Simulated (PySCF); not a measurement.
# NaNH2 (SMILES [NH2][Na]) at NEVPT2(2,4)/cc-pVTZ

What is the vertical singlet–triplet gap of NaNH2 at NEVPT2(2,4)/cc-pVTZ? The job is set up through a Python script.

Program for the calculation: PySCF 2.14.0.

1 further run of the same task is left out (set aside as unsound or not needed).

## Step 1: Starting point

NaNH2: 4 atoms, total charge 0, spin state singlet. SMILES: `[NH2][Na]`. Geometry: relaxed at PBE0-D4/def2-TZVP.

Bond lengths: N1–Na2 2.077 Å, N1–H3 1.014 Å, N1–H4 1.014 Å. Angles: Na2–N1–H3 126.9°, Na2–N1–H4 126.9°, H3–N1–H4 104.6°.

## Step 2: A single-point energy at NEVPT2(2,4)/cc-pVTZ

input.xyz reads:

```xyz
4
H2NNa
N     -0.188600     0.052300    -0.066200
Na     1.635800    -0.199800     0.892900
H     -1.024500    -0.509200     0.056500
H     -0.367200     0.596400    -0.903600
```

job.py reads:

```python
import numpy
from pyscf import gto, scf, mp, mcscf, mrpt

mol = gto.M(
    atom='input.xyz',
    max_memory=1860,
    spin=0,
    verbose=4,
    basis='cc-pvtz',
)

mf = scf.RHF(mol)
mf.conv_tol = 1e-10
mf.kernel()
if not mf.converged:
    mf = mf.newton().run(mf.mo_coeff, mf.mo_occ)

pt = mp.MP2(scf.addons.convert_to_uhf(mf)).run()
noons, natorbs = mcscf.addons.make_natural_orbitals(pt)
print('natural occupations', numpy.round(noons[:40], 4))
cas = mcscf.CASSCF(mf, 4, 2)
cas.fix_spin_(ss=0.0)
cas.natorb = True
cas.kernel(natorbs)
e_pt2 = mrpt.NEVPT(cas).kernel()
etot = cas.e_tot + e_pt2
print('Final energy', etot)
```

Run with:

```
$ OMP_NUM_THREADS=1 python job.py
```

The program printed:

```text
PySCF version 2.14.0

[INPUT] num. atoms = 4
[INPUT] num. electrons = 20
[INPUT] charge = 0
[INPUT] spin (= nelec alpha-beta = 2S) = 0
[INPUT] symmetry False subgroup None
[INPUT] Mole.unit = angstrom
[INPUT] Symbol           X                Y                Z      unit          X                Y                Z       unit  Magmom
[INPUT]  1 N     -0.188600000000   0.052300000000  -0.066200000000 AA   -0.356402347093   0.098832676315  -0.125099869446 Bohr   0.0
[INPUT]  2 Na     1.635800000000  -0.199800000000   0.892900000000 AA    3.091213994564  -0.377567279688   1.687336456624 Bohr   0.0
[INPUT]  3 H     -1.024500000000  -0.509200000000   0.056500000000 AA   -1.936024414617  -0.962248542629   0.106769526038 Bohr   0.0
[INPUT]  4 H     -0.367200000000   0.596400000000  -0.903600000000 AA   -0.693907432940   1.127032660691  -1.707556526157 Bohr   0.0

nuclear repulsion = 31.404441864681
number of shells = 30
number of NR pGTOs = 137
number of NR cGTOs = 92
basis = cc-pvtz
ecp = {}

[... 39 lines left out ...]
converged SCF energy = -217.464957108268
[... 37 lines left out ...]
sorting_mo_energy = False
[... 30 lines left out ...]
1-step CASSCF converged in   8 macro (151 JK  30 micro) steps
[... 2 lines left out ...]
Natural orbital (expansion on meta-Lowdin AOs) in CAS space
               #1        #2        #3        #4
0 N 1s          -0.00855   0.00047   0.00000  -0.00048
0 N 2s          -0.39194  -0.15944  -0.00001  -0.12204
0 N 3s           0.03036  -0.22400   0.00001   0.22469
[... 88 lines of this table left out ...]
3 H 3dx2-y2     -0.00184   0.00465  -0.00793  -0.01527
<CAS-nat-orb|mo-hf>  10     9       -0.53032986
<CAS-nat-orb|mo-hf>  10     10       0.79201026
<CAS-nat-orb|mo-hf>  11     43       0.43296382
<CAS-nat-orb|mo-hf>  12     54      -0.50229197
<CAS-nat-orb|mo-hf>  13     49      -0.40266928
CASSCF energy = -217.489092266418
CASCI E = -217.489092266418  E(CI) = -1.34392522416405  S^2 = 0.0000000

******** <class 'pyscf.mrpt.nevpt2.NEVPT'> ********
NEVPT2 (1e+1e, 4o), ncore = 9, nvir = 79
root = 0
Natural occ [1.97062667 0.02344211 0.0033603  0.00257092]
Natural orbital (expansion on meta-Lowdin AOs) in CAS space
               #1        #2        #3        #4
0 N 1s          -0.00855   0.00047   0.00000  -0.00048
0 N 2s          -0.39194  -0.15944  -0.00001  -0.12204
0 N 3s           0.03036  -0.22400   0.00001   0.22469
[... 88 lines of this table left out ...]
3 H 3dx2-y2     -0.00184   0.00465  -0.00793  -0.01527
<CAS-nat-orb|mo-hf>  10     9       -0.53032986
<CAS-nat-orb|mo-hf>  10     10       0.79201026
<CAS-nat-orb|mo-hf>  11     43       0.43296382
<CAS-nat-orb|mo-hf>  12     54      -0.50229197
<CAS-nat-orb|mo-hf>  13     49      -0.40266928
Sr    (-1)',   E = 0.00000000006320
Si    (+1)',   E = -0.00643654729288
Sijrs (0)  ,   E = -0.13522381200904
Sijr  (+1) ,   E = -0.01768429022104
Srsi  (-1) ,   E = -0.02628826975081
Srs   (-2) ,   E = -0.00414936215324
Sij   (+2) ,   E = -0.00355890254818
Sir   (0)' ,   E = -0.04928613387515
Nevpt2 Energy = -0.242627317787128
Final energy -217.73171958420554
```

Wall time 18 s (1 thread of Intel Xeon Platinum 8488C (Sapphire Rapids), shared host); peak memory 0.26 GiB.

## Step 3: The triplet, same level

input.py reads:

```python
import numpy
from pyscf import gto, scf, mp, mcscf, mrpt

mol = gto.M(
    atom='''
N     -0.356402     0.098833    -0.125100
Na     3.091214    -0.377567     1.687336
H     -1.936024    -0.962249     0.106770
H     -0.693907     1.127033    -1.707557
''',
    spin=2,
    verbose=3,
    max_memory=1860,
    unit='bohr',
    basis='cc-pvtz',
)

hf = mol.ROHF()
hf.conv_tol = 1e-10
hf.kernel()
if not hf.converged:
    hf = hf.newton().run(hf.mo_coeff, hf.mo_occ)

pt = mp.MP2(scf.addons.convert_to_uhf(hf)).run()
noons, natorbs = mcscf.addons.make_natural_orbitals(pt)
print('natural occupations', numpy.round(noons[:40], 4))
cas = mcscf.CASSCF(hf, 4, 2)
cas.fix_spin_(ss=2.0)
cas.natorb = True
cas.kernel(natorbs)
e_pt2 = mrpt.NEVPT(cas).kernel()
e_tot = cas.e_tot + e_pt2
print('Final energy', e_tot)
```

Run with:

```
$ OMP_NUM_THREADS=1 python input.py
```

The program printed:

```text
converged SCF energy = -217.434938236802
E(UMP2) = -217.648898323001  E_corr = -0.213960086198833
E(SCS-UMP2) = -217.65118569204  E_corr = -0.216247455238528
natural occupations [2.0000e+00 1.9994e+00 1.9990e+00 1.9990e+00 1.9990e+00 1.9989e+00
 1.9804e+00 1.9666e+00 1.9660e+00 9.9810e-01 9.9070e-01 2.0200e-02
 1.7900e-02 1.1000e-02 7.7000e-03 7.1000e-03 6.8000e-03 5.2000e-03
 5.0000e-03 4.6000e-03 1.7000e-03 1.3000e-03 1.2000e-03 1.1000e-03
 1.1000e-03 1.0000e-03 9.0000e-04 7.0000e-04 7.0000e-04 7.0000e-04
 7.0000e-04 6.0000e-04 5.0000e-04 5.0000e-04 4.0000e-04 4.0000e-04
 3.0000e-04 3.0000e-04 3.0000e-04 3.0000e-04]
CASSCF energy = -217.435376599984
CASCI E = -217.435376599984  E(CI) = -0.879273047323920  S^2 = 2.0000000
Sr    (-1)',   E = -0.00000000098172
Si    (+1)',   E = -0.00236870793155
Sijrs (0)  ,   E = -0.13630613913336
Sijr  (+1) ,   E = -0.02358506782395
Srsi  (-1) ,   E = -0.03722776661089
Srs   (-2) ,   E = -0.00021094563934
Sij   (+2) ,   E = -0.00197179984403
Sir   (0)' ,   E = -0.02266398402320
Nevpt2 Energy = -0.224334411988031
Final energy -217.6597110119725
```

Wall time 14 s (1 thread of Intel Xeon Platinum 8488C (Sapphire Rapids), shared host); peak memory 0.26 GiB.

## Step 4: What came out

Level: NEVPT2(2,4)/cc-pVTZ.

| quantity | value |
| --- | --- |
| singlet: total energy | -217.73172 Eh |
| singlet: dipole moment (Hartree–Fock density) | 6.84 D |
| singlet: HOMO energy (Hartree–Fock orbitals) | -6.97 eV |
| singlet: LUMO energy (Hartree–Fock orbitals) | -0.12 eV |
| singlet: HOMO–LUMO gap (Hartree–Fock orbitals) | 6.85 eV |
| triplet: total energy | -217.65971 Eh |
| triplet: dipole moment (Hartree–Fock density) | 5.35 D |
| vertical energy of the triplet above the singlet | 1.959 eV |

In words: At this shape the triplet lies 1.96 eV (45 kcal/mol) above the singlet. Mulliken charges (triplet) of the mean-field density run from -0.29 on N1 to +0.18 on H3.
